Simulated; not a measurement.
C4H6, SMILES `C1[C@H]2C[C@@H]12` (charge 0, multiplicity 1).

Z-matrix (Å, degrees):
```
C
H 1 1.0760
C 1 1.4848 2 129.37
H 3 1.0760 1 129.37 2 0.00
C 1 1.4946 2 129.87 3 81.26
H 5 1.0847 1 116.90 2 -11.43
H 5 1.0895 6 114.39 1 -146.15
C 3 1.4946 4 129.87 1 81.26
H 8 1.0847 3 116.90 4 -11.43
H 8 1.0895 9 114.39 1 146.15
```
Charge 0, spin multiplicity 1.

Frozen-core energies in 6-31g from the program at a geometry from B3LYP-D3(BJ)/def2-TZVP; the HF reference has <S^2> = 0.00 and the T1 diagnostic is 0.006.

```
level  energy (Ha)
-----  -----------
HF      -154.78914
MP2     -155.14645
CCSD    -155.18469
```

Problem. Estimate the energies of CCSD(T), CCSDT and CCSDT(Q), and give each level's difference from CCSDT(Q).

Solution. 
```
level     energy (Ha)  difference from CCSDT(Q) (mHa)
--------  -----------  ------------------------------
MP2        -155.14645                           50.80
CCSD       -155.18469                           12.56
CCSD(T)    -155.19583                            1.42
CCSDT      -155.19634                            0.91
CCSDT(Q)   -155.19725                            0.00
```
